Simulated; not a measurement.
Results of PBEsol (PAW) for chalcopyrite CdSnAs2.

Numerical settings: plane-wave cutoff 520 eV, 8×8×8 k mesh, Fermi–Dirac smearing 0.01 eV, scalar-relativistic PAW data made under PBE.

Equation-of-state points:

```json
[
 {"V (Å³/atom)": "26.828", "E − E_lowest (meV/atom)": "8.15"},
 {"V (Å³/atom)": "27.387", "E − E_lowest (meV/atom)": "1.93"},
 {"V (Å³/atom)": "27.946", "E − E_lowest (meV/atom)": "0.00"},
 {"V (Å³/atom)": "28.505", "E − E_lowest (meV/atom)": "1.89"},
 {"V (Å³/atom)": "29.064", "E − E_lowest (meV/atom)": "7.19"}
]
```

Task: Fit the third-order Birch–Murnaghan equation and give B0 and B′.

Result: V0 = 27.939 Å³/atom, B0 = 54.8 GPa, B′ = 4.7 (fit to the energies at full precision).

Shape and atoms are relaxed at each volume.

Note: the relaxation could not lower the start's symmetry, so the cell can be a saddle point above a distorted one.

Spin–orbit coupling is not included.

Computed values are for the static lattice.

The program is an electronic-structure code.
